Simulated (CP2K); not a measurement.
# GFN1-xTB run of Si3H8 (trisilane)

What is the energy change on altering one bond length of Si3H8 (trisilane) at GFN1-xTB? 

The results are computed with CP2K 2026.2.

3 further runs of the same task are left out: 2 that didn't finish, 1 set aside as unsound or not needed.

## 1. The structure to begin with

Si3H8: 11 atoms, total charge 0, spin state singlet. SMILES: `[SiH3][SiH2][SiH3]`. Geometry: relaxed at PBE0-D4/def2-TZVP.

Bond lengths: Si1–Si2 2.338 Å, Si2–Si3 2.338 Å, Si1–H4 1.488 Å, Si1–H5 1.488 Å, Si1–H6 1.488 Å, Si2–H7 1.490 Å, Si2–H8 1.490 Å, Si3–H9 1.488 Å, Si3–H10 1.488 Å, Si3–H11 1.488 Å. Some angles: Si1–Si2–Si3 110.4°, Si1–Si2–H7 109.6°, Si1–Si2–H8 109.6°, Si3–Si2–H7 109.6°, Si3–Si2–H8 109.6°, Si2–Si1–H4 111.2°, Si2–Si1–H5 109.8°, Si2–Si1–H6 109.8°, Si2–Si3–H9 109.8°, Si2–Si3–H10 109.8°.

## 2. The energy at GFN1-xTB

Input file molecule.inp:

```
&GLOBAL
 PROJECT_NAME molecule
 RUN_TYPE ENERGY
 PRINT_LEVEL MEDIUM
&END GLOBAL

&FORCE_EVAL
 METHOD QUICKSTEP
 &DFT
  &QS
   METHOD XTB
   EPS_DEFAULT 1.0E-10
   &XTB
    GFN_TYPE 1
    CHECK_ATOMIC_CHARGES F
   &END XTB
  &END QS
  ! isolated system
  &POISSON
   PERIODIC NONE
   POISSON_SOLVER ANALYTIC
  &END POISSON
  &SCF
   SCF_GUESS ATOMIC
   EPS_SCF 1.0E-07
   MAX_SCF 40
   &OT
    MINIMIZER DIIS
    PRECONDITIONER FULL_ALL
   &END OT
   &OUTER_SCF
    EPS_SCF 1.0E-07
    MAX_SCF 10
   &END OUTER_SCF
  &END SCF
  &PRINT
   &MOMENTS
    PERIODIC F
    REFERENCE COM
    MAX_MOMENT 1
   &END MOMENTS
   &MO_CUBES
    NLUMO 5
    NHOMO -1
    WRITE_CUBE F
   &END MO_CUBES
   &HIRSHFELD OFF
   &END HIRSHFELD
  &END PRINT
 &END DFT
 ! atoms, cell and kinds
 &SUBSYS
  ! box in angstrom
  &CELL
   ABC 17.2 16.3 15.7
   PERIODIC NONE
  &END CELL
  &COORD
   Si    -1.292570     1.366730    -0.525270
   Si    -0.462570    -0.807300    -0.296320
   Si     1.631930    -0.774400     0.742750
   H     -2.625850     1.367720    -1.185120
   H     -0.354030     2.180440    -1.344070
   H     -1.422540     2.000090     0.814640
   H     -0.343400    -1.440160    -1.640160
   H     -1.410380    -1.620800     0.516390
   H      1.515950    -0.154940     2.090430
   H      2.583820     0.031780    -0.068050
   H      2.179610    -2.149160     0.894770
  &END COORD
  &TOPOLOGY
   &CENTER_COORDINATES
   &END CENTER_COORDINATES
  &END TOPOLOGY
 &END SUBSYS
&END FORCE_EVAL
```

Run with:

```console
$ OMP_NUM_THREADS=1 cp2k.psmp -i molecule.inp -o molecule.out
```

Standard output:

```text
CP2K| version string:                                       CP2K version 2026.2
[...]
 GLOBAL| Method name                                                        CP2K
[...]
 GLOBAL| Run type                                                         ENERGY
[...]
                             - Atoms:                                         11
[...]
                             - Spherical basis functions:                     43
[...]
 Number of electrons:                                                         20
[...]
     1 OT DIIS     0.15E+00    0.0     0.02844630        -9.8255711348 -9.83E+00
[...]
     9 OT DIIS     0.15E+00    0.0     0.00000003        -9.8466850378 -3.12E-12
  *** SCF run converged in     9 steps ***
[...]
 TB_DIPOLE| Moment [Debye]          0.02907681       0.05083180       0.01874526
 TB_DIPOLE| Derivative [a.u.]       0.00000000       0.00000000       0.00000000
[...]
 ENERGY| Total FORCE_EVAL ( QS ) energy [hartree]             -9.846685037839373
[...]
```

It took 0.3 s on 1 thread of Arm Neoverse V2, shared host; peak memory 0.15 GiB.

## 3. The distorted shape

Input file calc.inp:

```
&GLOBAL
 PROJECT calc
 RUN_TYPE ENERGY
 PRINT_LEVEL MEDIUM
&END GLOBAL

&FORCE_EVAL
 METHOD Quickstep
 &DFT
  &QS
   METHOD XTB
   EPS_DEFAULT 1.0E-10
   &XTB
    GFN_TYPE 1
    CHECK_ATOMIC_CHARGES F
   &END XTB
  &END QS
  &POISSON
   PERIODIC NONE
   POISSON_SOLVER ANALYTIC
  &END POISSON
  &SCF
   SCF_GUESS ATOMIC
   EPS_SCF 1.0E-07
   MAX_SCF 40
   &OT
    MINIMIZER DIIS
    PRECONDITIONER FULL_ALL
   &END OT
   &OUTER_SCF
    EPS_SCF 1.0E-07
    MAX_SCF 10
   &END OUTER_SCF
  &END SCF
  &PRINT
   &MOMENTS
    PERIODIC F
    REFERENCE COM
    MAX_MOMENT 1
   &END MOMENTS
   &MO_CUBES
    NLUMO 5
    NHOMO -1
    WRITE_CUBE F
   &END MO_CUBES
   &HIRSHFELD OFF
   &END HIRSHFELD
  &END PRINT
 &END DFT
 &SUBSYS
  &CELL
   ABC 17.3 16.7 15.7
   PERIODIC NONE
  &END CELL
  &COORD
   Si    -1.417083     1.692868    -0.559616
   Si    -0.462570    -0.807300    -0.296320
   Si     1.631930    -0.774400     0.742750
   H     -2.750363     1.693858    -1.219466
   H     -0.478543     2.506578    -1.378416
   H     -1.547053     2.326228     0.780294
   H     -0.343400    -1.440160    -1.640160
   H     -1.410380    -1.620800     0.516390
   H      1.515950    -0.154940     2.090430
   H      2.583820     0.031780    -0.068050
   H      2.179610    -2.149160     0.894770
  &END COORD
  &TOPOLOGY
   &CENTER_COORDINATES
   &END CENTER_COORDINATES
  &END TOPOLOGY
 &END SUBSYS
&END FORCE_EVAL
```

Run with:

```console
$ OMP_NUM_THREADS=1 cp2k.psmp -i calc.inp -o calc.out
```

Standard output:

```text
CP2K| version string:                                       CP2K version 2026.2
[...]
 GLOBAL| Method name                                                        CP2K
[...]
 GLOBAL| Run type                                                         ENERGY
[...]
                             - Atoms:                                         11
[...]
                             - Spherical basis functions:                     43
[...]
 Number of electrons:                                                         20
[...]
     1 OT DIIS     0.15E+00    0.0     0.02728413        -9.8107057630 -9.81E+00
[...]
    10 OT DIIS     0.15E+00    0.0     0.00000001        -9.8302358549 -5.38E-13
  *** SCF run converged in    10 steps ***
[...]
 TB_DIPOLE| Moment [Debye]         -0.14126835       0.15550174      -0.05677297
 TB_DIPOLE| Derivative [a.u.]       0.00000000       0.00000000       0.00000000
[...]
 ENERGY| Total FORCE_EVAL ( QS ) energy [hartree]             -9.830235854925048
[...]
```

It took 0.32 s on 1 thread of Arm Neoverse V2, shared host; peak memory 0.15 GiB.

## 4. Summary of results

Level: GFN1-xTB.

| quantity | value |
| --- | --- |
| first shape: total energy | -9.84669 Eh |
| first shape: dipole moment (from atomic charges alone) | 0.06 D |
| first shape: HOMO energy | -11.21 eV |
| first shape: dispersion energy | -10.18 kJ/mol |
| distorted shape: total energy | -9.83024 Eh |
| distorted shape: dipole moment (from atomic charges alone) | 0.22 D |
| distorted shape: HOMO energy | -11.01 eV |
| distorted shape: dispersion energy | -10.12 kJ/mol |
| energy change with the Si1–Si2 bond stretched from 2.338 to 2.689 Å | 0.448 eV |

With the Si1–Si2 bond stretched from 2.338 to 2.689 Å the energy rises by 0.45 eV (10.3 kcal/mol). The first shape isn't relaxed at this level, so the change isn't measured from a minimum. The dipole (first shape) comes from point charges on the atoms alone, without atomic dipoles, so it is partial. The dipole (distorted shape) comes from point charges on the atoms alone, without atomic dipoles, so it is partial.
